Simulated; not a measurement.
Input file for the program: R-wB97X-V/def2-TZVPPD on PH3 (SMILES P) with ghost functions, monomers drawn apart or pushed together. Files ending in .json are basis or fitting sets from the Basis Set Exchange.

Input:
```yaml
crystal:
  periodic: [false, false, false]
  atoms:
    - {symbol: P, position_ang: [-0.69063410, 0.19740948, 3.92913142]}
    - {symbol: H, position_ang: [-0.05491674, -0.51966557, 4.97157190]}
    - {symbol: H, position_ang: [-0.81811406, 1.39271241, 4.67748854]}
    - {symbol: H, position_ang: [-1.98813727, -0.27170544, 4.24548142]}
basis:
  gaussian:
    orbitals: def2-TZVPPD.json
    ghost_atoms:
      - {symbol: O, position_ang: [0.26315868, -0.07788423, -0.54251780]}
      - {symbol: H, position_ang: [0.12421123, 0.00005789, 0.41181916]}
      - {symbol: H, position_ang: [1.14486876, 0.27479035, -0.69841306]}
hamiltonian:
  xc: {name: wB97X-V}
scf: {lower_state_search: off}
```

It printed:

```
WARN dft: RAYON_NUM_THREADS=2 ignored (pool sized by the plan → 2); use --threads N
Functional definition: wB97X-V
these checks for a lower state are left out or cut short: stability, starts, cluster_reference, orbital_swaps, neighbouring_geometries, increment
integrals: 0.08 GiB planned
788 factors; their error is unknown
integrals: 0.11 GiB planned
251 factors; integrals over basis functions are off by at most 3.1e-5 eV
mean field: 0.70 GiB planned
mean field evaluation 1: about -9335.8864 eV, gradient 7.0e0 eV
mean field evaluation 2: about -9336.0903 eV, gradient 3.2e0 eV
mean field evaluation 4: about -9336.1194 eV, gradient 1.8e-1 eV
mean field evaluation 8: about -9336.1235 eV, gradient 3.7e-2 eV
mean field -9336.12352779 eV, -343.0962113946 hartree, gradient 9.0e-6 eV, S^2 0.000000; 0 other end points of the search recorded, 0 dependent functions left out
reference -9336.12352594 eV, -343.0962113265 hartree; 9, 9 occupied and 164, 164 virtual orbitals, 788 factors
Total energy: -9336.12352594 eV, -343.0962113265 hartree
Checks for a lower state left out: stability, starts, cluster_reference, orbital_swaps, neighbouring_geometries, increment
```

The run converged.

Cost: around 2.9 core-seconds (rough).
